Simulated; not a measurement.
`C/C=C(\C)Cl` → `C=CC(C)Cl`  (isomerisation)

Gas-phase electronic energies from the program, PBE0-D4/def2-TZVP geometries. CBS: MP2 limit from def2 TZ/QZ plus the TZ coupled-cluster correction, frozen cores. Functionals use def2-TZVPP. One conformer a species, not always the lowest.

```json
{"level": "r2SCAN-D4", "ΔE (kcal/mol)": "3.7"}
{"level": "LC-ωPBE", "ΔE (kcal/mol)": "3.9"}
{"level": "MP2/def2-SVP", "ΔE (kcal/mol)": "2.9"}
{"level": "CCSD/def2-TZVPP", "ΔE (kcal/mol)": "1.6"}
```

(1) What does CCSD(T)/CBS give? (Estimate.)

Largest T1 diagnostic among the species: 0.010.

Results:

(1) Computed: +1.8 kcal/mol. The listed levels differ from it by 1.9, 2.1, 1.1, -0.2 kcal/mol.

Leaving LDA and LC-ωPBE aside and taking each functional with its dispersion term where it has one, the values, not all of them listed here, spread over 2.1 kcal/mol, from BHLYP-D4 to PBE-D4. LDA lies +1.3 kcal/mol from PBE without D4. In def2-TZVPP, CCSD(T) changes the Hartree–Fock value by +1.5 kcal/mol (the triples alone add +0.2 kcal/mol) and MP2 changes it by +2.1 kcal/mol.

CCSD(T)/CBS has its own doubt, a few kJ/mol and more with outer-core shells, so smaller differences from it don't rank the levels.

Wall times of runs on species here (12 atoms): PBE-D4/def2-TZVPP single point (2 runs), 2.2 to 2.6 s each; CCSD(T)/def2-TZVPP single point (2 runs), 2.4 to 3.1 min each. They ran on 4 threads of Arm Neoverse V1 or Arm Neoverse V2. The hosts were shared, so the times are rough. The program was a development build.
